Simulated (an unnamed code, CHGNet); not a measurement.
## Chalcopyrite AgAlS2: properties by level of theory

```
level (code)         lattice constant a (Å)  c axis length (Å)
-------------------  ----------------------  -----------------
CHGNet 0.3.0                          5.788             10.350
CHGNet-r²SCAN                         5.784             10.067
LDA (unnamed code)                          5.553             10.408
PBE (unnamed code)                          5.743             10.507
PBEsol (unnamed code)                       5.627             10.448
PBE-D3(BJ) (unnamed code)                   5.680             10.326
```

The unnamed code's density-functional and Hartree–Fock values are scalar-relativistic unless marked +SOC, with PAW data made under PBE.

The unnamed code is a quantum-chemistry and plane-wave program.
